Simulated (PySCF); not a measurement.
**SiH3S (SMILES [SiH2]S) at UCCSD(T)/STO-3G**

Aim: the energy change on altering one bond length of SiH3S at UCCSD(T)/STO-3G, from 2 runs. The job is set up through a Python script.

The results are computed with PySCF 2.14.0.

6 further runs of the same task are left out: 6 set aside as unsound or not needed.

## Step 1: The system as given

SiH3S has 5 atoms, charge 0, and is taken as a doublet. SMILES: `[SiH2]S`. The coordinates come from a PBE0-D4/def2-TZVP relaxation. This is one conformer, not always the lowest.

Bond lengths: Si1–S2 2.132 Å, Si1–H3 1.492 Å, Si1–H4 1.488 Å, S2–H5 1.344 Å. Angles: Si1–S2–H5 94.7°, S2–Si1–H3 111.4°, S2–Si1–H4 105.0°, H3–Si1–H4 110.5°.

## Step 2: A single-point energy at UCCSD(T)/STO-3G

File mol.xyz:

```xyz
5
H3SSi
Si    -0.096300    -0.694000    -0.309300
S      0.273100     1.406000    -0.294500
H     -0.094500    -1.256800     1.073000
H     -1.440300    -0.843200    -0.929900
H      1.407800     1.314300     0.419300
```

File run.py:

```python
# [SiH2]S
from pyscf import gto, scf, cc

mol = gto.M(
    atom='mol.xyz',
    verbose=4,
    spin=1,
    basis='sto-3g',
    max_memory=1860,
    charge=0,
)

mf = scf.UHF(mol)
mf.conv_tol = 1e-10
mf.kernel()
if not mf.converged:
    mf = mf.newton().run(mf.mo_coeff, mf.mo_occ)

mycc = cc.CCSD(mf, frozen=10)
mycc.kernel()
e_t = mycc.ccsd_t()
e_tot = mycc.e_tot + e_t
print('E = %.10f Eh' % e_tot)
```

Run with:

```bash
OMP_NUM_THREADS=1 python run.py
```

The log of the run:

```text
PySCF version 2.14.0

[INPUT] num. atoms = 5
[INPUT] num. electrons = 33
[INPUT] charge = 0
[INPUT] spin (= nelec alpha-beta = 2S) = 1
[INPUT] symmetry False subgroup None
[INPUT] Mole.unit = angstrom
[INPUT] Symbol           X                Y                Z      unit          X                Y                Z       unit  Magmom
[INPUT]  1 Si    -0.096300000000  -0.694000000000  -0.309300000000 AA   -0.181980625796  -1.311469930448  -0.584492290328 Bohr   0.0
[INPUT]  2 S      0.273100000000   1.406000000000  -0.294500000000 AA    0.516084204619   2.656954931138  -0.556524343684 Bohr   0.0
[INPUT]  3 H     -0.094500000000  -1.256800000000   1.073000000000 AA   -0.178579118771  -2.375007793353   2.027676131658 Bohr   0.0
[INPUT]  4 H     -1.440300000000  -0.843200000000  -0.929900000000 AA   -2.721772537211  -1.593417068233  -1.757256323233 Bohr   0.0
[INPUT]  5 H      1.407800000000   1.314300000000   0.419300000000 AA    2.660356438163   2.483667045516   0.792362164030 Bohr   0.0

nuclear repulsion = 80.9278954524049
number of shells = 13
number of NR pGTOs = 63
number of NR cGTOs = 21
basis = sto-3g
ecp = {}

[... 69 lines left out ...]
converged SCF energy = -680.479272135145  <S^2> = 0.7526168  2S+1 = 2.0026151
[... 1 line left out ...]
******** <class 'pyscf.cc.uccsd.UCCSD'> ********
CC2 = 0
CCSD nocc = (np.int64(7), np.int64(6)), nmo = (11, 11)
frozen orbitals 10
max_cycle = 50
direct = 0
conv_tol = 1e-07
conv_tol_normt = 1e-06
diis_space = 6
diis_start_cycle = 0
diis_start_energy_diff = 1e+09
Init t2, MP2 energy = -0.0545027478876941
Init E_corr(UCCSD) = -0.0545027478883518
cycle = 1  E_corr(UCCSD) = -0.0702643929627723  dE = -0.0157616451  norm(t1,t2) = 0.0614799
cycle = 2  E_corr(UCCSD) = -0.0759610983929097  dE = -0.00569670543  norm(t1,t2) = 0.0256419
cycle = 3  E_corr(UCCSD) = -0.0798008606856833  dE = -0.00383976229  norm(t1,t2) = 0.0130632
cycle = 4  E_corr(UCCSD) = -0.0797477687982559  dE = 5.30918874e-05  norm(t1,t2) = 0.00446658
cycle = 5  E_corr(UCCSD) = -0.0797404991083355  dE = 7.26968992e-06  norm(t1,t2) = 0.00167364
cycle = 6  E_corr(UCCSD) = -0.0797518354245386  dE = -1.13363162e-05  norm(t1,t2) = 0.000608535
cycle = 7  E_corr(UCCSD) = -0.0797458174569344  dE = 6.0179676e-06  norm(t1,t2) = 0.000176652
cycle = 8  E_corr(UCCSD) = -0.079748061692913  dE = -2.24423598e-06  norm(t1,t2) = 6.63869e-05
cycle = 9  E_corr(UCCSD) = -0.0797484288744197  dE = -3.67181507e-07  norm(t1,t2) = 2.96952e-05
cycle = 10  E_corr(UCCSD) = -0.0797480669764014  dE = 3.61898018e-07  norm(t1,t2) = 1.03042e-05
cycle = 11  E_corr(UCCSD) = -0.0797475807109808  dE = 4.86265421e-07  norm(t1,t2) = 3.45824e-06
cycle = 12  E_corr(UCCSD) = -0.0797475168373104  dE = 6.38736704e-08  norm(t1,t2) = 1.0785e-06
cycle = 13  E_corr(UCCSD) = -0.079747534658233  dE = -1.78209226e-08  norm(t1,t2) = 5.03302e-07
UCCSD converged
E(UCCSD) = -680.559019669803  E_corr = -0.07974753465823303
UCCSD(T) correction = -0.000860003817050536
E = -680.5598796736 Eh
```

Run time: 0.6 s. Hardware: 1 thread of Arm Neoverse V2, shared host; peak memory 0.1 GiB.

## Step 3: The distorted shape, same level

File geometry.xyz:

```xyz
5

Si     0.172466    -0.664164    -0.185196
S      0.541866     1.435836    -0.170396
H      0.174266    -1.226964     1.197104
H     -1.440300    -0.843200    -0.929900
H      1.676566     1.344136     0.543404
```

File input.py:

```python
from pyscf import gto, cc

system = gto.Mole()
system.atom = 'geometry.xyz'
system.verbose = 4
system.max_memory = 1860
system.spin = 1
system.basis = 'sto-3g'
system.build()

mf = system.UHF()
mf.conv_tol = 1e-10
mf.kernel()
if not mf.converged:
    mf = mf.newton().run(mf.mo_coeff, mf.mo_occ)

mycc = cc.CCSD(mf, frozen=10)
mycc.kernel()
e_t = mycc.ccsd_t()
etot = mycc.e_tot + e_t
print(f'total energy: {etot:.8f} hartree')
```

Run with:

```bash
OMP_NUM_THREADS=1 python input.py
```

The log of the run:

```text
PySCF version 2.14.0

[INPUT] num. atoms = 5
[INPUT] num. electrons = 33
[INPUT] charge = 0
[INPUT] spin (= nelec alpha-beta = 2S) = 1
[INPUT] symmetry False subgroup None
[INPUT] Mole.unit = angstrom
[INPUT] Symbol           X                Y                Z      unit          X                Y                Z       unit  Magmom
[INPUT]  1 Si     0.172466000000  -0.664164000000  -0.185196000000 AA    0.325913505799  -1.255088061796  -0.349969719365 Bohr   0.0
[INPUT]  2 S      0.541866000000   1.435836000000  -0.170396000000 AA    1.023978336214   2.713336799791  -0.322001772721 Bohr   0.0
[INPUT]  3 H      0.174266000000  -1.226964000000   1.197104000000 AA    0.329315012823  -2.318625924701   2.262198702621 Bohr   0.0
[INPUT]  4 H     -1.440300000000  -0.843200000000  -0.929900000000 AA   -2.721772537211  -1.593417068233  -1.757256323233 Bohr   0.0
[INPUT]  5 H      1.676566000000   1.344136000000   0.543404000000 AA    3.168250569758   2.540048914168   1.026884734993 Bohr   0.0

nuclear repulsion = 79.8661039910111
number of shells = 13
number of NR pGTOs = 63
number of NR cGTOs = 21
basis = sto-3g
ecp = {}

[... 77 lines left out ...]
converged SCF energy = -680.435650890618  <S^2> = 0.75234161  2S+1 = 2.0023402
[... 1 line left out ...]
******** <class 'pyscf.cc.uccsd.UCCSD'> ********
CC2 = 0
CCSD nocc = (np.int64(7), np.int64(6)), nmo = (11, 11)
frozen orbitals 10
max_cycle = 50
direct = 0
conv_tol = 1e-07
conv_tol_normt = 1e-06
diis_space = 6
diis_start_cycle = 0
diis_start_energy_diff = 1e+09
Init t2, MP2 energy = -0.0610324197814219
Init E_corr(UCCSD) = -0.0610324197821694
cycle = 1  E_corr(UCCSD) = -0.0794781636054654  dE = -0.0184457438  norm(t1,t2) = 0.07073
cycle = 2  E_corr(UCCSD) = -0.0864257104954218  dE = -0.00694754689  norm(t1,t2) = 0.0300878
cycle = 3  E_corr(UCCSD) = -0.0912880875736387  dE = -0.00486237708  norm(t1,t2) = 0.0150394
cycle = 4  E_corr(UCCSD) = -0.0912519903253701  dE = 3.60972483e-05  norm(t1,t2) = 0.00481951
cycle = 5  E_corr(UCCSD) = -0.0912561523185924  dE = -4.16199322e-06  norm(t1,t2) = 0.00211504
cycle = 6  E_corr(UCCSD) = -0.0912819369058741  dE = -2.57845873e-05  norm(t1,t2) = 0.000786057
cycle = 7  E_corr(UCCSD) = -0.0912703712940364  dE = 1.15656118e-05  norm(t1,t2) = 0.000217421
cycle = 8  E_corr(UCCSD) = -0.0912744569827097  dE = -4.08568867e-06  norm(t1,t2) = 6.8624e-05
cycle = 9  E_corr(UCCSD) = -0.0912747865442154  dE = -3.29561506e-07  norm(t1,t2) = 2.89889e-05
cycle = 10  E_corr(UCCSD) = -0.0912747034247818  dE = 8.31194336e-08  norm(t1,t2) = 1.29093e-05
cycle = 11  E_corr(UCCSD) = -0.0912741343402063  dE = 5.69084576e-07  norm(t1,t2) = 4.98102e-06
cycle = 12  E_corr(UCCSD) = -0.0912740747485548  dE = 5.95916514e-08  norm(t1,t2) = 1.66718e-06
cycle = 13  E_corr(UCCSD) = -0.091274112621586  dE = -3.78730312e-08  norm(t1,t2) = 8.46228e-07
UCCSD converged
E(UCCSD) = -680.52692500324  E_corr = -0.09127411262158602
UCCSD(T) correction = -0.00111138228372299
total energy: -680.52803639 hartree
```

It took 0.72 s on 1 thread of Arm Neoverse V2, shared host; peak memory 0.12 GiB.

## Step 4: Results

Level: UCCSD(T)/STO-3G, 10 core orbitals frozen.

| quantity | value |
| --- | --- |
| first shape: total energy | -680.55988 Eh |
| first shape: dipole moment (Hartree–Fock density) | 1.59 D |
| first shape: HOMO energy (Hartree–Fock orbitals) (highest over α and β) | -5.80 eV |
| first shape: LUMO energy (Hartree–Fock orbitals) (lowest over α and β) | 5.83 eV |
| first shape: correlation energy (10 core orbitals frozen) | -80.6 mEh |
| first shape: (T) correction | -0.86 mEh |
| first shape: ⟨S²⟩ of the reference determinant | 0.753 |
| first shape: T1 diagnostic | 0.013 |
| distorted shape: total energy | -680.52804 Eh |
| distorted shape: dipole moment (Hartree–Fock density) | 1.69 D |
| distorted shape: HOMO energy (Hartree–Fock orbitals) (highest over α and β) | -5.83 eV |
| distorted shape: LUMO energy (Hartree–Fock orbitals) (lowest over α and β) | 5.52 eV |
| distorted shape: correlation energy (10 core orbitals frozen) | -92.4 mEh |
| distorted shape: (T) correction | -1.11 mEh |
| distorted shape: ⟨S²⟩ of the reference determinant | 0.752 |
| distorted shape: T1 diagnostic | 0.014 |
| energy change with the Si1–H4 bond stretched from 1.488 to 1.785 Å | 0.867 eV |

**Reading.** With the Si1–H4 bond stretched from 1.488 to 1.785 Å the energy rises by 0.87 eV (20.0 kcal/mol). The first shape isn't relaxed at this level, so the change isn't measured from a minimum. The minimal basis adds a large error of its own. Mulliken charges (first shape) of the mean-field density run from -0.16 on H4 to +0.45 on Si1. The triples (first shape) make up 1.1 % of the correlation energy. Mulliken charges (distorted shape) of the mean-field density run from -0.16 on H4 to +0.45 on Si1; they depend strongly on the basis. The triples (distorted shape) make up 1.2 % of the correlation energy.
